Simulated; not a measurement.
**B20 (FeSi-type) RuSi: smallest direct gap on the k points sampled by level of theory**

No measured value is used here.

```json
[
 {"level (code)": "LDA+SOC", "value (eV)": "0.25", "cell (Å³/atom)": "13.03"},
 {"level (code)": "revPBE", "value (eV)": "0.33", "cell (Å³/atom)": "13.41"},
 {"level (code)": "r²SCAN+rVV10", "value (eV)": "0.40", "cell (Å³/atom)": "12.93"},
 {"level (code)": "Hartree–Fock", "value (eV)": "6.71", "cell (Å³/atom)": "13.03"}
]
```

At these levels the smallest gap is indirect and lower: LDA+SOC 0.14, revPBE 0.23, r²SCAN+rVV10 0.30, Hartree–Fock 6.56 eV. Computed values are for a static lattice. Levels without +SOC have no spin–orbit coupling; where heavier elements are present it shifts gaps, mostly down, and can invert bands.  Values are at the level's own relaxed cell; LDA+SOC and Hartree–Fock share one fixed published cell (a = 4.706 Å), not relaxed at either level. Cutoffs and k meshes differ between the levels. The program's density-functional and Hartree–Fock values are scalar-relativistic unless marked +SOC, with PAW data made under PBE.

The program is a quantum-chemistry and plane-wave code.
